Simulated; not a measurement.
## Nudged elastic band run: C₃H₅N

Input:

```yaml
crystal:
  periodic: [false, false, false]
  atoms:
    - { symbol: C, position_ang: [-1.125231, 0.811049, -1.519099] }
    - { symbol: C, position_ang: [-0.247328, 0.480133, -0.751356] }
    - { symbol: C, position_ang: [0.774967, 0.041959, 0.21367] }
    - { symbol: "N", position_ang: [0.308576, -0.860792, 1.264018] }
    - { symbol: H, position_ang: [-1.89719, 1.108724, -2.203374] }
    - { symbol: H, position_ang: [1.597946, -0.448806, -0.334742] }
    - { symbol: H, position_ang: [1.225981, 0.931894, 0.686381] }
    - { symbol: H, position_ang: [-0.101842, -1.694488, 0.84132] }
    - { symbol: H, position_ang: [-0.44748, -0.415972, 1.786182] }
basis:
  gaussian: { orbitals: def2-SVP }
hamiltonian:
  xc: b3lyp
  dispersion: d4
neb:
  order_check: false
  images: 7
  f_tol: 0.03
  max_iterations: 45
  initial_path: idpp
  final_atoms:
    - { symbol: C, position_ang: [-1.08808297, 0.82756773, -1.68013281] }
    - { symbol: C, position_ang: [-0.32291076, 0.51348192, -0.7958418] }
    - { symbol: C, position_ang: [0.61288881, 0.09803241, 0.2530849] }
    - { symbol: "N", position_ang: [-0.05126091, -0.68381406, 1.29467383] }
    - { symbol: H, position_ang: [-1.77025854, 1.11691556, -2.45687837] }
    - { symbol: H, position_ang: [1.46705658, -0.41477227, -0.24305153] }
    - { symbol: H, position_ang: [1.03960679, 1.00492931, 0.71811228] }
    - { symbol: H, position_ang: [-0.43025638, -1.54286305, 0.89486836] }
    - { symbol: H, position_ang: [0.63161636, -0.96577655, 1.99816514] }
```

Command:

```bash
$ dft run input.yaml --threads 1 --pin off --max-ram 2048MiB --backend cpu --events-out ev --progress --plain --runs-dir out
```

Output, in part (warnings, iteration lines, the closing report on the highest movable image, with atoms numbered from 0):

```
NEB end point (image 0): max|allowed force component| = 5.572e-3 eV/Å (the criterion of neb.relax_end_points is 1.000e-2)
NEB end point (image 8): max|allowed force component| = 2.404e-3 eV/Å (the criterion of neb.relax_end_points is 1.000e-2)
NEB iter   1: max|band force component| = 1.296e0 eV/Å  barrier→ = 0.3502 eV  barrier← = 0.2519 eV  Δτ_max = 0.0980 Å  (224 SCF iters)
NEB iter   2: max|band force component| = 3.141e-1 eV/Å  barrier→ = 0.2694 eV  barrier← = 0.1711 eV  CI = image 4  Δτ_max = 0.0636 Å  (174 SCF iters)
NEB iter   3: max|band force component| = 2.180e-1 eV/Å  barrier→ = 0.2703 eV  barrier← = 0.1720 eV  CI = image 4  Δτ_max = 0.0271 Å  (177 SCF iters)
NEB iter   4: max|band force component| = 1.187e-1 eV/Å  barrier→ = 0.2685 eV  barrier← = 0.1702 eV  CI = image 4  Δτ_max = 0.0261 Å  (178 SCF iters)
NEB iter   5: max|band force component| = 4.051e-2 eV/Å  barrier→ = 0.2678 eV  barrier← = 0.1695 eV  CI = image 4  Δτ_max = 0.0463 Å  (173 SCF iters)
NEB iter   6: max|band force component| = 4.865e-2 eV/Å  barrier→ = 0.2671 eV  barrier← = 0.1688 eV  CI = image 4  Δτ_max = 0.0232 Å  (172 SCF iters)
NEB iter   7: max|band force component| = 3.121e-2 eV/Å  barrier→ = 0.2668 eV  barrier← = 0.1685 eV  CI = image 4  Δτ_max = 0.0433 Å  (170 SCF iters)
NEB iter   8: max|band force component| = 3.297e-2 eV/Å  barrier→ = 0.2666 eV  barrier← = 0.1682 eV  CI = image 4  Δτ_max = 0.0216 Å  (174 SCF iters)
NEB iter   9: max|band force component| = 3.648e-2 eV/Å  barrier→ = 0.2665 eV  barrier← = 0.1681 eV  CI = image 4  Δτ_max = 0.0078 Å  (170 SCF iters)
NEB iter  10: max|band force component| = 1.555e-2 eV/Å  barrier→ = 0.2664 eV  barrier← = 0.1681 eV  CI = image 4  Δτ_max = 0.0000 Å  (328 SCF iters)
Total energy: -4676.81125468 eV, -171.8696435530 hartree
Atom 0 at    -0.970365     0.792245    -1.781980 Å, force    -0.009348     0.006013    -0.001979 eV/Å
Atom 1 at    -0.248424     0.478051    -0.860942 Å, force     0.011554    -0.002370     0.002786 eV/Å
Atom 2 at     0.635632     0.059947     0.248773 Å, force    -0.000977    -0.004181    -0.006198 eV/Å
Atom 3 at     0.018555    -0.788890     1.225298 Å, force    -0.000680     0.000614     0.007277 eV/Å
Atom 4 at    -1.616359     1.076364    -2.590869 Å, force     0.001630    -0.001734    -0.001405 eV/Å
Atom 5 at     1.538512    -0.402674    -0.201354 Å, force     0.001034     0.001575    -0.002334 eV/Å
Atom 6 at     1.006972     0.969019     0.752555 Å, force    -0.002626    -0.000288     0.001278 eV/Å
Atom 7 at    -0.153775    -1.760930     1.022528 Å, force     0.000552     0.001484    -0.000041 eV/Å
Atom 8 at    -0.122349    -0.469431     2.168992 Å, force    -0.001140    -0.001113     0.000617 eV/Å
Dipole moment:     0.092193    -0.104006     0.208679 e Å
```

The run converged. A vibrational analysis at the climbing image gives one clearly imaginary mode, 632i cm⁻¹: a first-order saddle point.

Final band (atoms are numbered from 1 in the order of the input):

```csv
image,path coordinate (Å),energy (eV),height of N4 over the plane of its neighbours (Å)
0,0.00,0.000,-0.40
1,0.23,0.011,-0.39
2,0.46,0.050,-0.34
3,0.69,0.167,-0.18
4,0.91,0.266,0.05
5,1.18,0.183,0.30
6,1.45,0.133,0.37
7,1.71,0.107,0.39
8,1.98,0.098,0.39
```

Time of the run: 3.6 min on 1 CPU thread of a shared host.
